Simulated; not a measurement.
# CH3 (methyl radical): levels of theory compared

Aim: a comparison of 5 runs (UHF/3-21G, UB3LYP/6-31G*, USVWN5/def2-SVP, UMP2/3-21G, ROCCSDT(Q)/B/6-31+G*) of CH3 (methyl radical). 

The results are computed with an electronic-structure code.

### Step 1. The molecule

CH3: 4 atoms, total charge 0, spin state doublet. SMILES: `[CH3]`. Geometry: relaxed at PBE0-D4/def2-TZVP.

Bond lengths: C1–H2 1.080 Å, C1–H3 1.080 Å, C1–H4 1.080 Å. Angles: H2–C1–H3 120.0°, H2–C1–H4 120.0°, H3–C1–H4 120.0°.

### Step 2. Energy and forces at UHF/3-21G (run 1)

The input, job.yaml:

```yaml
crystal:
  periodic: [false, false, false]
  atoms:
    - {symbol: C, position_ang: [-0.000000, -0.000000, 0.000000]}
    - {symbol: H, position_ang: [0.091200, 0.901900, 0.587200]}
    - {symbol: H, position_ang: [-0.883200, -0.167600, -0.598700]}
    - {symbol: H, position_ang: [0.792000, -0.734300, 0.011400]}
basis:
  gaussian:
    orbitals: 3-21G.json
magnetization:
  spin_polarized: true
  initial_magnetization: 1
hamiltonian:
  xc: hf
accuracy: high
output: {forces: true, orbitals: {seedname: orbitals}}
```

The basis set 3-21G is read from a file made from the Basis Set Exchange's data (not shown).

On the command line:

```console
$ dft run job.yaml --threads 1 --pin off --max-ram 2610MiB --events-out events.jsonl --progress --plain --runs-dir runs
```

The log of the run:

```text
Warning: RAYON_NUM_THREADS=1 ignored (pool sized by the plan → 1); use --threads N
Functional definition: HF
  name "HF"
  exchange = exact_x
  correlation = 0
294 factors; integrals over basis functions are off by at most 3.4e-9 eV
mean field evaluation 1: about -1070.1747 eV, gradient 8.2e0 eV
mean field evaluation 2: about -1070.1677 eV, gradient 8.2e0 eV
mean field evaluation 4: about -1070.5533 eV, gradient 8.4e-1 eV
mean field evaluation 8: about -1070.5629 eV, gradient 7.7e-3 eV
mean field -1070.56287073 eV, -39.3424598456 hartree, gradient 2.5e-8 eV, S^2 0.762389; 0 other end points of the search recorded, 0 dependent functions left out
the calculation of the forces begins
reference -1070.56287073 eV, -39.3424598456 hartree; 5, 4 occupied and 10, 11 virtual orbitals, 294 factors
Total energy: -1070.56287073 eV, -39.3424598456 hartree
Atom 0 at    -0.000000    -0.000000     0.000000 Å, force    -0.000061    -0.000678    -0.000513 eV/Å
Atom 1 at     0.091200     0.901900     0.587200 Å, force    -0.026910    -0.268004    -0.174366 eV/Å
Atom 2 at    -0.883200    -0.167600    -0.598700 Å, force     0.262679     0.049885     0.178102 eV/Å
Atom 3 at     0.792000    -0.734300     0.011400 Å, force    -0.235708     0.218796    -0.003223 eV/Å
Dipole moment:     0.000004     0.000007    -0.000010 e Å
```

Wall time 0.1 s (1 thread of Arm Neoverse V1, shared host).

### Step 3. Energy and gradient at UB3LYP/6-31G(d) (spherical functions) (run 2)

The input, molecule.yaml:

```yaml
crystal:
  periodic: [false, false, false]
  atoms:
    - {symbol: C, position_ang: [-0.000000, -0.000000, 0.000000]}
    - {symbol: H, position_ang: [0.091200, 0.901900, 0.587200]}
    - {symbol: H, position_ang: [-0.883200, -0.167600, -0.598700]}
    - {symbol: H, position_ang: [0.792000, -0.734300, 0.011400]}
basis:
  gaussian:
    orbitals: 6-31G_st_-spherical.json
total_charge: 0
magnetization:
  spin_polarized: true
  initial_magnetization: 1
hamiltonian:
  xc: {name: B3LYP}
accuracy: high
output: {forces: true, orbitals: {seedname: orbitals}}
```

The basis set 6-31G* is read from a file made from the Basis Set Exchange's data (not shown).

On the command line:

```console
$ dft run molecule.yaml --threads 1 --pin off --max-ram 2610MiB --events-out events.jsonl --progress --plain --runs-dir runs
```

The log of the run, shortened:

```text
Warning: RAYON_NUM_THREADS=1 ignored (pool sized by the plan → 1); use --threads N
Functional definition: B3LYP
  name "B3LYP"
[...]
414 factors; integrals over basis functions are off by at most 4.3e-9 eV
[...]
mean field -1084.03363453 eV, -39.8375012847 hartree, gradient 5.4e-8 eV, S^2 0.753728; 0 other end points of the search recorded, 0 dependent functions left out
[...]
reference -1084.03365634 eV, -39.8375020860 hartree; 5, 4 occupied and 15, 16 virtual orbitals, 414 factors
Total energy: -1084.03365634 eV, -39.8375020860 hartree
Atom 0 at    -0.000000    -0.000000     0.000000 Å, force    -0.000028    -0.000670    -0.000467 eV/Å
Atom 1 at     0.091200     0.901900     0.587200 Å, force     0.008707     0.084461     0.055105 eV/Å
Atom 2 at    -0.883200    -0.167600    -0.598700 Å, force    -0.082455    -0.015615    -0.055855 eV/Å
Atom 3 at     0.792000    -0.734300     0.011400 Å, force     0.073776    -0.068176     0.001217 eV/Å
Dipole moment:     0.000003     0.000006    -0.000010 e Å
```

Wall time 1.1 s (1 thread of Arm Neoverse V1, shared host).

Runs 3 to 4 aren't shown in full; the table further down has their settings and results.

### Step 4. Energy and gradient at ROCCSDT(Q)/B/6-31+G(d) (sfX2C, Cartesian functions) (run 5)

job.yaml: that of step 2 with these lines changed.

```diff
@@ -8,9 +8,6 @@
 basis:
-  gaussian:
-    orbitals: 3-21G.json
-magnetization:
-  spin_polarized: true
-  initial_magnetization: 1
-hamiltonian:
-  xc: hf
+  gaussian: {orbitals: 6-31+G_st_.json}
+magnetization: {spin_polarized: false, initial_magnetization: 1}
+hamiltonian: {pseudopotentials: {relativity: scalar}}
+correlation: {method: ccsdt_q_b, electrons: outside_noble_gas}
 accuracy: high
```

The basis set 6-31+G* is read from a file made from the Basis Set Exchange's data (not shown).

On the command line:

```console
$ dft run job.yaml --threads 1 --pin off --max-ram 2610MiB --events-out events.jsonl --progress --plain --runs-dir runs
```

The log of the run:

```text
Warning: RAYON_NUM_THREADS=1 ignored (pool sized by the plan → 1); use --threads N
[... 11 lines left out ...]
1 core orbitals not correlated: weight in the atoms' cores, before any rotation towards them, 1.000 or more for the frozen orbitals, at most 0.000 for the correlated occupied ones
[... 24 lines left out ...]
Total energy: -1080.54757877 eV, -39.7093910983 hartree
[... 5 lines left out ...]
Dipole moment:     0.000004     0.000006    -0.000012 e Å
```

Wall time 20 s (1 thread of Arm Neoverse V1, shared host); peak memory 0.35 GiB.

### Step 5. All runs side by side

```
run                                              level  frozen core orbitals  Cartesian functions  energy (Eh)  dipole moment (D)  HOMO energy (eV)  LUMO energy (eV)  wall time
  1                                          UHF/3-21G                     –                   no   -39.342460               0.00            -10.51              4.42      0.1 s
  2                UB3LYP/6-31G* (spherical functions)                     –                   no   -39.837502               0.00             -6.10             -1.31      1.1 s
  3                                    USVWN5/def2-SVP                     –                   no   -39.393613               0.00             -5.15             -3.18     0.78 s
  4                                         UMP2/3-21G                     1                   no   -39.418238               0.00            -10.51              4.42      0.1 s
  5  ROCCSDT(Q)/B/6-31+G* (sfX2C, Cartesian functions)                     1                  yes   -39.709391               0.00                 –                 –       20 s
```

### Step 6. Outcome

```
                                         quantity         value
                              run 5: total energy  -39.70939 Eh
        run 5: dipole moment (correlated density)        0.00 D
run 5: correlation energy (1 core orbital frozen)    -138.4 mEh
                                      run 5: ⟨S²⟩         0.750
                             run 5: T1 diagnostic         0.015
                  run 5: largest force on an atom    0.196 eV/Å
```

In words: Totals of different functionals can't be ranked against each other. All runs together took 22 s, the longest 20 s.
